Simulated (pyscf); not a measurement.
Thermochemistry of product channels of `[CH3][Si][CH3]` [singlet] on the singlet surface, in kcal/mol, from ωB97M-D3(BJ)/def2-TZVP energies (ideal gas, 1 atm, RRHO with modes under 100 cm⁻¹ raised to 100, one conformer, R ln 2 for chiral ones without a mode under 150 cm⁻¹). PySCF, gas phase, ωB97X-D3(BJ)/def2-SVP geometries.

| products | ΔE | ΔH(298 K) | ΔG(600 K) | ΔG(1200 K) |
|---|---|---|---|---|
| `[CH4]` + `[CH2]=[Si]` [singlet] | ___ | +26.4 | +8.5 | -8.0 |
| `[CH3][CH2][SiH]` [singlet] | ___ | +12.9 | +13.5 | +14.6 |
| `[CH2]=[Si]=[CH2]` + `[H][H]` | +68.9 | +62.5 | +47.1 | +30.5 |
| `[CH2]=[SiH][CH3]` | ___ | -1.1 | -0.4 | +0.2 |
| `[CH2]1[CH2][Si]1` [singlet] + `[H][H]` | +41.6 | +36.6 | +22.9 | +8.8 |

Problem. Fill in the missing entries.

Solution. 
- `[CH4]` + `[CH2]=[Si]` [singlet], ΔE: +28.2
- `[CH3][CH2][SiH]` [singlet], ΔE: +13.3
- `[CH2]=[SiH][CH3]`, ΔE: +0.1

The channel to CH₄ + H₂C=Si: [singlet] turns favourable between 298 and 1200 K (ΔG from +17.4 kcal/mol to -8.0 kcal/mol).

These are energies of the channels, which say nothing of barriers. H₃C–Si:–CH₃ [singlet] lies 7.4 kcal/mol over its isomer H₂C=CH–SiH₃ (electronic energy, ωB97M-D3(BJ)/def2-TZVP). H₃C–CH₂–SiH: [singlet] lies 20.7 kcal/mol over its isomer H₂C=CH–SiH₃ (electronic energy, ωB97M-D3(BJ)/def2-TZVP).
